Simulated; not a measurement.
Compare A (`C/C=C(\O)Cl`) with its isomer B (`C/C(Cl)=C\O`).

Computed with an electronic-structure code on PBE0-D4/def2-TZVP structures; ΔE is electronic, products minus reactants. CCSD(T)/CBS adds triple-zeta CCSD(T) − MP2 to the extrapolated MP2 energy (def2 sets, frozen cores). Double bonds are as drawn, so ΔE can hold a change between cis and trans. Functionals use def2-TZVPP. B3LYP here is the variant with VWN-RPA as its local correlation; programs differ in this. Each species was taken in one conformer, which may not be the lowest.

**Question.** Which is lower in electronic energy at CCSD(T)/CBS, and by how much? (An estimate is asked.)

**Answer.** The program gave: A, by 6.5 kJ/mol.

**Question.** Give E(B) − E(A) in kJ/mol with MP2/def2-TZVPP, PBE-D4, CCSD(T)/def2-TZVPP, CCSD/def2-TZVPP, r2SCAN-D4, B3LYP-D4, B3LYP. (Estimate.)

**Answer.** The program gave: MP2/def2-TZVPP 7.2, PBE-D4 7.8, CCSD(T)/def2-TZVPP 6.5, CCSD/def2-TZVPP 6.5, r2SCAN-D4 9.3, B3LYP-D4 7.0, B3LYP 8.0. None reverses the order clearly.

Largest T1 diagnostic: 0.011.

Wall-clock times of runs on species here (10 atoms): PBE-D4/def2-TZVPP single point (2 runs), 2.2 to 2.3 s each; PBE0-D4/def2-TZVP vibrational analysis, 2 min. They ran on 4 threads of Arm Neoverse V1 or Intel Xeon Platinum 8259CL. The hosts were shared, so the times are rough. The program was a development build.
